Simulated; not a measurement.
# C2F3N: the cost of one run

Method: the levels named in each step.

### 1 Starting point

Bond lengths: N1–C2 1.138 Å, C2–C3 1.477 Å, C3–F4 1.336 Å, C3–F5 1.336 Å, C3–F6 1.335 Å. Angles: N1–C2–C3 179.8°, C2–C3–F4 111.2°, C2–C3–F5 111.2°, C2–C3–F6 111.0°, F4–C3–F5 107.7°, F4–C3–F6 107.7°, F5–C3–F6 107.8°.

Coordinates:

```xyz
6

N     2.3321    0.0252    0.0236
C     1.1938    0.0158    0.0114
C    -0.2832   -0.0023   -0.0030
F    -0.7474   -0.9936   -0.7688
F    -0.7760   -0.1737    1.2266
F    -0.7716    1.1445   -0.4814
```

### 2 A rough first relaxation, PBE-D4/def2-SVP

input.yaml

```yaml
crystal:
  periodic: [false, false, false]
  atoms:
    - { symbol: "N", position_ang: [2.33211, 0.02519, 0.02358] }
    - { symbol: C, position_ang: [1.19378, 0.01578, 0.0114] }
    - { symbol: C, position_ang: [-0.28318, -0.00234, -0.00298] }
    - { symbol: F, position_ang: [-0.74742, -0.99362, -0.76877] }
    - { symbol: F, position_ang: [-0.77603, -0.17367, 1.22659] }
    - { symbol: F, position_ang: [-0.77162, 1.14447, -0.48136] }
magnetization:
  spin_polarized: true
  initial_magnetization: 1
total_charge: 1
basis:
  gaussian: { orbitals: def2-SVP }
hamiltonian:
  xc: pbe
  dispersion: d4
relax:
  f_tol: 0.03
  max_steps: 200
```

The run is started by

```
> dft run input.yaml --threads 4 --pin off --max-ram 10240MiB --backend cpu --events-out ev --progress --plain --runs-dir out
```

Q: Estimate wall time and peak memory on 4 threads of Intel Xeon Platinum 8259CL at 2.50GHz (Skylake/Cascade Lake), shared host.

About 67 s, with a peak of 0.21 GiB.
